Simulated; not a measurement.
Two isomers of C2H4OS: A = `COC=S`, B = `CSC=O`.

Program: an electronic-structure code. Geometries: PBE0-D4/def2-TZVP. ΔE: electronic, gas phase. CCSD(T)/CBS adds triple-zeta CCSD(T) − MP2 to the extrapolated MP2 energy (def2 sets, frozen cores). Functionals use def2-TZVPP. B3LYP here is the variant with VWN-RPA as its local correlation; programs differ in this. Each species was taken in one conformer, which may not be the lowest.

Which is lower in electronic energy at CCSD(T)/CBS, and by how much? (An estimate is asked.)

Computed: B, by 17.7 kcal/mol.

Give E(B) − E(A) in kcal/mol with B2PLYP, BLYP-D4, B3LYP, ωB97M-V, CCSD(T)/def2-SVP, CCSD(T)/def2-TZVPP, LDA (SPW92). (Best estimate.)

The calculation gave: B2PLYP -17.7, BLYP-D4 -18.5, B3LYP -17.4, ωB97M-V -18.1, CCSD(T)/def2-SVP -16.9, CCSD(T)/def2-TZVPP -17.1, LDA (SPW92) -17.2. None reverses the order clearly.

Does the order hold for the free energy at 298.15 K (harmonic terms from PBE0-D4)? (Best estimate.)

The calculation gave: Yes: G(B) − G(A) = -18.6 kcal/mol, for one conformer each. Modes under 60 cm⁻¹, often nearly free rotors, make the harmonic entropy too high.

Largest T1 diagnostic: 0.017.

At CCSD(T), def2-SVP lies +0.8 kcal/mol from the extrapolated value and def2-TZVPP +0.6 kcal/mol. Leaving LDA and LC-ωPBE aside and taking each functional with its dispersion term where it has one, the values, not all of them listed here, spread over 3.1 kcal/mol, from revPBE-D4 to CAM-B3LYP-D4. LDA lies +1.9 kcal/mol from PBE without D4.

Wall-clock times of runs on species here (8 atoms): revPBE-D4/def2-TZVPP single point (2 runs), 1.5 to 1.9 s each; LC-wPBE/def2-TZVPP single point (2 runs), 1.9 to 2.5 s each; B97M-V/def2-TZVPP single point (2 runs), 4.9 to 8 s each; PBE0-D4/def2-TZVP vibrational analysis (2 runs), 75 to 93 s each. They ran on 2 threads of Arm Neoverse V1 or Intel Xeon Platinum 8488C. The hosts were shared with other jobs. The program was a development build.
